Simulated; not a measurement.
Input (CCSD(T)/def2-QZVPP): A basis named .json is the Basis Set Exchange file of that set.

Input:
```yaml
crystal:
  periodic: [false, false, false]
  atoms:
    - {symbol: C, position_ang: [-0.00000000, -0.00000000, -0.16250200]}
    - {symbol: H, position_ang: [0.00000000, 0.00000000, 0.97501202]}
basis:
  gaussian:
    orbitals: def2-QZVPP.json
total_charge: 1
magnetization: {spin_polarized: false}
correlation: {method: ccsd_t, electrons: outside_noble_gas}
```

Output:

```
Functional definition: HF
integrals: 0.07 GiB planned
522 factors; integrals over basis functions are off by at most 1.0e-3 eV
mean field: 0.12 GiB planned
mean field evaluation 1: about -1031.3566 eV, gradient 7.4e0 eV
mean field evaluation 2: about -1031.3564 eV, gradient 7.4e0 eV
mean field evaluation 4: about -1031.5705 eV, gradient 3.1e-1 eV
mean field evaluation 8: about -1031.5711 eV, gradient 5.7e-5 eV
mean field evaluation 16: about -1031.5711 eV, gradient 1.3e-6 eV
mean field -1031.57107683 eV, -37.9095378494 hartree, gradient 1.3e-6 eV, S^2 0.000000; 0 other end points of the search recorded, 0 dependent functions left out; unrestricted orbitals would lower it
1 core orbitals not correlated
reference -1031.57107683 eV, -37.9095378494 hartree; 2, 2 occupied and 84, 84 virtual orbitals, 522 factors
second order -2.45787787 eV of doubles, -0.00000000 eV of singles
coupled cluster: 0.18 GiB planned
cycle   1  -2.88683277 eV  change   -4.3e-1 eV  update   5.8e-2
cycle   2  -3.19000334 eV  change   -3.0e-1 eV  update   3.1e-2
cycle   3  -3.20617838 eV  change   -1.6e-2 eV  update   9.6e-3
cycle   4  -3.21244207 eV  change   -6.3e-3 eV  update   3.7e-3
cycle   5  -3.21338992 eV  change   -9.5e-4 eV  update   1.8e-3
cycle   6  -3.21318639 eV  change    2.0e-4 eV  update   5.8e-4
cycle   7  -3.21365986 eV  change   -4.7e-4 eV  update   1.3e-4
cycle   8  -3.21361704 eV  change    4.3e-5 eV  update   2.4e-5
cycle   9  -3.21359834 eV  change    1.9e-5 eV  update   5.1e-6
cycle  10  -3.21360201 eV  change   -3.7e-6 eV  update   1.1e-6
perturbative correction -0.06392799 eV, -0.0023493104 hartree
Total energy: -1034.84860682 eV, -38.0299848552 hartree
```
